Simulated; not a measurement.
Isolated molecules relaxed with PBE0-D4/def2-TZVP; ΔE leaves out vibrations. CCSD(T)/CBS is the MP2 limit (def2-TZVPP, def2-QZVPP) plus CCSD(T) − MP2 in def2-TZVPP, frozen cores. Functionals use def2-TZVPP. B3LYP here is the variant with VWN-RPA as its local correlation; programs differ in this. One conformer a species, not always the lowest.

`CCSC=S` + `CCCl` → `CCC(C)Cl` + `S=CS`  (formal exchange of groups at a C–S bond)

`CCSC=S`:

Cartesian coordinates in Å:
```
C -0.914 -0.114 1.119
C 0.542 -0.293 0.742
S 0.785 -1.000 -0.908
C 0.494 0.352 -1.918
S 0.513 0.326 -3.535
H -0.997 0.280 2.135
H -1.449 -1.064 1.075
H -1.415 0.583 0.445
H 1.042 -0.993 1.415
H 1.097 0.647 0.791
H 0.301 1.274 -1.362
```

`CCCl`:

Cartesian coordinates in Å:
```
C -0.677 0.227 0.355
C 0.614 -0.313 -0.204
Cl 1.128 0.596 -1.656
H -0.963 -0.349 1.240
H -1.482 0.154 -0.378
H -0.570 1.273 0.646
H 0.519 -1.354 -0.513
H 1.432 -0.234 0.511
```

`CCC(C)Cl`:

```xyz
14

C    -1.352    1.298    0.536
C    -0.670   -0.047    0.369
C     0.653    0.005   -0.367
C     1.245   -1.361   -0.620
Cl    1.842    0.992    0.566
H    -2.313    1.186    1.042
H    -0.736    1.979    1.125
H    -1.538    1.768   -0.434
H    -1.320   -0.723   -0.200
H    -0.508   -0.518    1.344
H     0.534    0.548   -1.307
H     0.559   -1.950   -1.235
H     1.405   -1.891    0.321
H     2.200   -1.288   -1.141
```

`S=CS`:

```xyz
5

S     0.266   -0.544   -1.623
C     0.181    0.399   -0.317
S    -0.321   -0.007    1.277
H     0.462    1.454   -0.357
H    -0.588   -1.302    1.020
```

```tsv
level	ΔE (kJ/mol)	difference from CCSD(T)/CBS
PBE-D4	-5.3	6.7
r2SCAN-D4	-7.8	4.2
PBE0-D4	-8.0	4.0
B3LYP-D4	-7.2	4.8
ωB97X-V	-11.9	0.1
ωB97M-V	-12.7	-0.7
B2PLYP	-8.0	4.0
PBE	-3.8	8.2
r2SCAN	-7.5	4.5
PBE0	-6.8	5.2
B3LYP	-4.9	7.1
HF/def2-TZVPP	-10.0	2.0
MP2/def2-TZVPP	-13.1	-1.1
SCS-MP2/def2-TZVPP	-12.3	-0.3
CCSD/def2-TZVPP	-15.5	-3.5
CCSD(T)/def2-TZVPP	-14.7	-2.7
HF/def2-QZVPP	-9.2	2.8
MP2/def2-QZVPP	-11.3	0.7
SCS-MP2/def2-QZVPP	-10.4	1.6
HF/CBS(def2)	-9.1	2.9
MP2/CBS(def2)	-10.4	1.6
CCSD/CBS(def2)	-12.7	-0.7
CCSD(T)/CBS	-12.0	0
```

Largest T1 diagnostic among the species: 0.018.

From PBE to PBE0 (25 % exact exchange), in def2-TZVPP and without D4, ΔE moves by −3.0 kJ/mol. In def2-TZVPP, CCSD(T) changes the Hartree–Fock value by −4.7 kJ/mol (the triples alone add +0.7 kJ/mol) and MP2 changes it by −3.1 kJ/mol.

CCSD(T)/CBS has its own doubt, a few kJ/mol and more with outer-core shells, so smaller differences from it don't rank the levels.

Wall-clock times of runs on species here (5 to 14 atoms): PBE-D4/def2-TZVPP single point (4 runs), 1.4 to 3.3 s each; B3LYP-D4/def2-TZVPP single point (4 runs), 2 to 5.5 s each; wB97X-V/def2-TZVPP single point (4 runs), 4.1 to 8 s each; wB97M-V/def2-TZVPP single point (4 runs), 6 to 12 s each; MP2/def2-QZVPP single point (4 runs), 7 to 34 s each; CCSD(T)/def2-TZVPP single point (4 runs), 10 s to 4.3 min each. They ran on 2 to 4 threads of Arm Neoverse V1 or Arm Neoverse V2. The hosts were shared, and the program was a development build.
